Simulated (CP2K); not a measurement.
**A workflow on C5H6 (cyclopentadiene)**

Aim: a structure relaxation (GFN1-xTB), then vibrational wavenumbers, then a transition-state search of C5H6 (cyclopentadiene). 

The calculation is run with CP2K 2026.2.

## Step 1: The molecule

C5H6: 11 atoms, total charge 0, spin state singlet. SMILES: `C1=CCC=C1`. The shape was changed from the relaxed one by the stated rule. The run starts from this shape.

Bond lengths: C1–C2 1.365 Å, C2–C3 1.526 Å, C3–C4 1.461 Å, C1–C5 1.438 Å, C4–C5 1.404 Å, C1–H6 1.068 Å, C2–H7 1.058 Å, C3–H8 1.078 Å, C3–H9 1.097 Å, C4–H10 1.152 Å, C5–H11 1.114 Å. Some angles: C1–C2–C3 108.7°, C2–C1–C5 109.0°, C2–C3–C4 104.1°, C3–C4–C5 108.5°, C1–C5–C4 109.7°, C1–C2–H7 126.1°, C3–C2–H7 125.0°, C2–C1–H6 125.9°, C5–C1–H6 125.1°, C2–C3–H8 109.0°.

## Step 2: A geometry optimisation at GFN1-xTB (run 1)

molecule.xyz

```xyz
11

C     -1.212507     0.459146    -0.235127
C     -0.732091     0.030427     0.968433
C      0.721704    -0.398747     0.790757
C      0.995244    -0.152305    -0.623245
C     -0.166861     0.363075    -1.218217
H     -2.196014     0.832090    -0.419968
H     -1.286901    -0.060698     1.864668
H      0.814136    -1.441664     1.047823
H      1.390091     0.209588     1.412719
H      1.980379    -0.393240    -1.168733
H     -0.255594     0.621932    -2.298277
```

qs.inp

```
&GLOBAL
  PROJECT_NAME qs
  RUN_TYPE GEO_OPT
  PRINT_LEVEL LOW
&END GLOBAL

&FORCE_EVAL
  METHOD QS
  &DFT
    CHARGE 0
    MULTIPLICITY 1
    &QS
      METHOD XTB
      EPS_DEFAULT 1.0E-10
      &XTB
        GFN_TYPE 1
        CHECK_ATOMIC_CHARGES F
      &END XTB
    &END QS
    &POISSON
      PERIODIC NONE
      POISSON_SOLVER ANALYTIC
    &END POISSON
    &SCF
      SCF_GUESS ATOMIC
      EPS_SCF 1.0E-07
      MAX_SCF 100
      ADDED_MOS 8
      &DIAGONALIZATION
        ALGORITHM STANDARD
      &END DIAGONALIZATION
      &MIXING
        METHOD BROYDEN_MIXING
        ALPHA 0.3
        NBUFFER 8
      &END MIXING
    &END SCF
    &PRINT
      &MOMENTS
        PERIODIC F
        REFERENCE COM
        MAX_MOMENT 1
      &END MOMENTS
      &MULLIKEN OFF
      &END MULLIKEN
      &HIRSHFELD OFF
      &END HIRSHFELD
    &END PRINT
  &END DFT
  &SUBSYS
    &CELL
      ABC [angstrom] 14.2 12.3 14.2
      PERIODIC NONE
    &END CELL
    &TOPOLOGY
      COORD_FILE_NAME molecule.xyz
      COORD_FILE_FORMAT XYZ
      &CENTER_COORDINATES
      &END CENTER_COORDINATES
    &END TOPOLOGY
  &END SUBSYS
&END FORCE_EVAL

&MOTION
  &GEO_OPT
    OPTIMIZER LBFGS
    MAX_ITER 100
    MAX_FORCE 1.0E-04
    RMS_FORCE 6.7E-05
  &END GEO_OPT
  &PRINT
    &TRAJECTORY
      &EACH
        GEO_OPT 1
      &END EACH
    &END TRAJECTORY
    &FORCES ON
      &EACH
        GEO_OPT 1
      &END EACH
    &END FORCES
    &RESTART OFF
    &END RESTART
    &RESTART_HISTORY OFF
    &END RESTART_HISTORY
  &END PRINT
&END MOTION
```

Launch:

```console
OMP_NUM_THREADS=1 cp2k.psmp qs.inp > qs.out
```

The program printed:

```text
CP2K| version string:                                       CP2K version 2026.2
 CP2K| Input file name                                                    qs.inp

[... 189 lines left out ...]
  *** SCF run converged in    43 steps ***
[... 699 lines left out ...]
  Total energy:                                               -13.75824902979102
[... 612 lines left out ...]
  *** SCF run converged in    23 steps ***
[... 576 lines left out ...]
 OPT| Convergence limit for RMS gradient                            0.0000670000
[... 574 lines left out ...]
 TB_DIPOLE| Derivative [a.u.]       0.00000000       0.00000000       0.00000000
[... 29 lines left out ...]
 -------------------------------------------------------------------------------
```

Run time: 2.4 s. Hardware: 1 thread of Arm Neoverse N1, shared host; peak memory 0.15 GiB.

Step by step:

| step | energy from the first frame kept (eV) | largest force (eV/Å) |
| --- | --- | --- |
| 1 | 0.0000 | 1.2224 |
| 3 | -0.0472 | 0.4505 |
| 5 | -0.0595 | 0.2983 |
| 7 | -0.0624 | 0.0984 |
| 9 | -0.0644 | 0.1733 |
| 11 | -0.0650 | 0.0400 |
| 13 | -0.0654 | 0.0233 |
| 15 | -0.0655 | 0.0335 |
| 17 | -0.0656 | 0.0088 |
| 19 | -0.0656 | 0.0251 |
| 21 | -0.0656 | 0.0094 |
| 23 | -0.0657 | 0.0084 |
| 25 | -0.0657 | 0.0179 |
| 27 | -0.0657 | 0.0058 |
| 28 | -0.0657 | 0.0058 |

After the run. Bond lengths: C1–C2 1.342 Å, C2–C3 1.500 Å, C3–C4 1.500 Å, C1–C5 1.455 Å, C4–C5 1.342 Å, C1–H6 1.081 Å, C2–H7 1.080 Å, C3–H8 1.095 Å, C3–H9 1.095 Å, C4–H10 1.080 Å, C5–H11 1.081 Å. Some angles: C1–C2–C3 109.5°, C2–C1–C5 109.3°, C2–C3–C4 102.5°, C3–C4–C5 109.5°, C1–C5–C4 109.3°, C1–C2–H7 127.9°, C3–C2–H7 122.7°, C2–C1–H6 127.0°, C5–C1–H6 123.8°, C2–C3–H8 111.9°.

## Step 3: Vibrational wavenumbers at GFN1-xTB (run 2)

molecule.xyz

```xyz
11

C      6.015199     6.907817     7.077888
C      6.482245     6.479281     8.260615
C      7.911963     6.051488     8.108809
C      8.174424     6.305621     6.654035
C      7.067203     6.799909     6.079111
H      5.022640     7.280215     6.867475
H      5.956621     6.430816     9.202372
H      8.053355     4.998365     8.371574
H      8.581629     6.633036     8.750356
H      9.128194     6.103513     6.190195
H      6.944106     7.082201     5.043252
```

calc.inp

```
&GLOBAL
  PROJECT calc
  RUN_TYPE VIBRATIONAL_ANALYSIS
  PRINT_LEVEL LOW
&END GLOBAL

&FORCE_EVAL
  METHOD QS
  &DFT
    CHARGE 0
    MULTIPLICITY 1
    &QS
      METHOD XTB
      EPS_DEFAULT 1.0E-10
      &XTB
        GFN_TYPE 1
        CHECK_ATOMIC_CHARGES F
      &END XTB
    &END QS
    &POISSON
      PERIODIC NONE
      POISSON_SOLVER ANALYTIC
    &END POISSON
    &SCF
      SCF_GUESS ATOMIC
      EPS_SCF 1.0E-08
      MAX_SCF 100
      ADDED_MOS 8
      &DIAGONALIZATION
        ALGORITHM STANDARD
      &END DIAGONALIZATION
      &MIXING
        METHOD BROYDEN_MIXING
        ALPHA 0.3
        NBUFFER 8
      &END MIXING
    &END SCF
    &PRINT
      &MOMENTS
        PERIODIC F
        REFERENCE COM
        MAX_MOMENT 1
      &END MOMENTS
      &MULLIKEN OFF
      &END MULLIKEN
      &HIRSHFELD OFF
      &END HIRSHFELD
    &END PRINT
  &END DFT
  &SUBSYS
    &CELL
      ABC [angstrom] 14.1 12.3 14.2
      PERIODIC NONE
    &END CELL
    &TOPOLOGY
      COORD_FILE_NAME molecule.xyz
      COORD_FILE_FORMAT XYZ
      &CENTER_COORDINATES
      &END CENTER_COORDINATES
    &END TOPOLOGY
  &END SUBSYS
&END FORCE_EVAL

&VIBRATIONAL_ANALYSIS
  DX 0.01
  INTENSITIES T
  NPROC_REP 1
  &PRINT
    &PROGRAM_RUN_INFO ON
    &END PROGRAM_RUN_INFO
  &END PRINT
&END VIBRATIONAL_ANALYSIS
```

Launch:

```console
OMP_NUM_THREADS=1 cp2k.psmp -i calc.inp > calc.out 2>&1
```

The program printed:

```text
CP2K| version string:                                       CP2K version 2026.2
 CP2K| Input file name                                                  calc.inp

[... 85 lines left out ...]
  Dipole moment [Debye]
[... 129 lines left out ...]
  Dipole moment [Debye]
[... 129 lines left out ...]
  Dipole moment [Debye]
[... 129 lines left out ...]
  Dipole moment [Debye]
[... 129 lines left out ...]
  Dipole moment [Debye]
[... 182 lines left out ...]
 VIB| Hessian in cartesian coordinates (mass weighted)
[... 246 lines left out ...]
 -------------------------------------------------------------------------------
```

Wall time 5.7 s (1 thread of Arm Neoverse N1, shared host); peak memory 0.16 GiB.

## Step 4: A saddle-point search at GFN1-xTB (run 3)

molecule.xyz

```xyz
11

C      5.997178     6.852492     7.064906
C      6.516016     6.583372     8.284909
C      7.894007     5.995850     8.095914
C      8.208190     6.409795     6.678362
C      7.049180     6.744565     6.066099
H      4.988894     7.176544     6.843152
H      6.012609     6.603192     9.242582
H      7.719773     4.814259     8.040072
H      8.709577     6.180243     8.934230
H      9.184076     6.275719     6.230370
H      6.910307     6.978204     5.018857
```

calc.inp

```
&GLOBAL
  PROJECT calc
  RUN_TYPE GEO_OPT
  PRINT_LEVEL LOW
&END
&FORCE_EVAL
  METHOD QS
  &DFT
    &QS
      METHOD XTB
      EPS_DEFAULT 1.0E-10
      &XTB
        GFN_TYPE 1
        CHECK_ATOMIC_CHARGES F
      &END
    &END
    &POISSON
      PERIODIC NONE
      POISSON_SOLVER ANALYTIC
    &END
    &SCF
      SCF_GUESS ATOMIC
      EPS_SCF 1.0E-08
      MAX_SCF 100
      ADDED_MOS 8
      &DIAGONALIZATION
        ALGORITHM STANDARD
      &END
      &MIXING
        METHOD BROYDEN_MIXING
        ALPHA 0.3
        NBUFFER 8
      &END
    &END
    &PRINT
      &MOMENTS
        PERIODIC F
        REFERENCE COM
        MAX_MOMENT 1
      &END
      &MULLIKEN OFF
      &END
      &HIRSHFELD OFF
      &END
    &END
  &END
  &SUBSYS
    &CELL
      ABC 14.2 12.4 14.2
      PERIODIC NONE
    &END
    &TOPOLOGY
      COORD_FILE_NAME molecule.xyz
      COORD_FILE_FORMAT XYZ
      &CENTER_COORDINATES
      &END
    &END
  &END
&END
&MOTION
  &GEO_OPT
    TYPE TRANSITION_STATE
    OPTIMIZER CG
    MAX_ITER 60
    MAX_FORCE 6.0E-4
    RMS_FORCE 4.0E-4
    &CG
      &LINE_SEARCH
        TYPE 2PNT
        &2PNT
          MAX_ALLOWED_STEP 0.15
          LINMIN_GRAD_ONLY T
        &END
      &END
    &END
    &TRANSITION_STATE
      METHOD DIMER
      &DIMER
        DR [angstrom] 0.01
        INTERPOLATE_GRADIENT T
        ANGLE_TOLERANCE [deg] 5.0
        &ROT_OPT
          OPTIMIZER CG
          MAX_ITER 10
          &CG
            &LINE_SEARCH
              TYPE 2PNT
              &2PNT
                MAX_ALLOWED_STEP 0.15
              &END
            &END
          &END
        &END
        &DIMER_VECTOR
           -0.02253  -0.06916  -0.01623
            0.04221   0.13011   0.03037
           -0.02244  -0.06955  -0.01612
            0.04221   0.13022   0.03041
           -0.02253  -0.06918  -0.01627
           -0.04218  -0.12959  -0.03040
            0.06999   0.21547   0.05026
           -0.41698  -0.23013  -0.41438
            0.15994  -0.56599   0.22984
            0.06985   0.21526   0.05022
           -0.04225  -0.13000  -0.03049
        &END
      &END
    &END
  &END
  &PRINT
    &TRAJECTORY
      &EACH
        GEO_OPT 1
      &END
    &END
    &FORCES ON
      &EACH
        GEO_OPT 1
      &END
    &END
    &RESTART OFF
    &END
    &RESTART_HISTORY OFF
    &END
  &END
&END
```

Launch:

```console
OMP_NUM_THREADS=1 cp2k.psmp calc.inp > calc.out
```

The program printed:

```text
CP2K| version string:                                       CP2K version 2026.2
 CP2K| Input file name                                                  calc.inp

[... 125 lines left out ...]
 TB_DIPOLE| Dipole type                                             non-periodic
[... 512 lines left out ...]
 TB_DIPOLE| Dipole type                                             non-periodic
[... 460 lines left out ...]
 TB_DIPOLE| Moment [Debye]          0.18425572      -0.40555180       0.23847588
[... 665 lines left out ...]
  Dispersion energy:                                           -0.00367045655849
[... 731 lines left out ...]
 *  \___/     SCF run NOT converged. To continue the calculation regardless,   *
 *    |             please set the keyword IGNORE_CONVERGENCE_FAILURE.         *
[... 22 lines left out ...]
Backtrace for this error:
[... 25 lines left out ...]
#25  0xffffffffffffffff in ???
```

It took 15 s on 1 thread of Arm Neoverse N1, shared host; peak memory 0.15 GiB.

No converged result was reached.

## Step 5: What came out

| quantity | value |
| --- | --- |
| run 1, GFN1-xTB: total energy at the end | -13.75837 Eh |
| run 1, GFN1-xTB: dipole moment (from atomic charges alone) | 0.59 D |
| run 1, GFN1-xTB: dispersion energy | -9.48 kJ/mol |
| run 2, GFN1-xTB: lowest harmonic wavenumber | 320 cm⁻¹ |
| run 2, GFN1-xTB: highest harmonic wavenumber | 3161 cm⁻¹ |
| run 2, GFN1-xTB: zero-point energy | 237.4 kJ/mol |
| run 3, GFN1-xTB | no result (not converged) |

What this shows: The optimisation (run 1, GFN1-xTB) took 27 steps and changed the energy by -0.273 eV. All 27 modes are real, so the shape is a minimum at this level. 1 of the 3 runs gave no usable result.
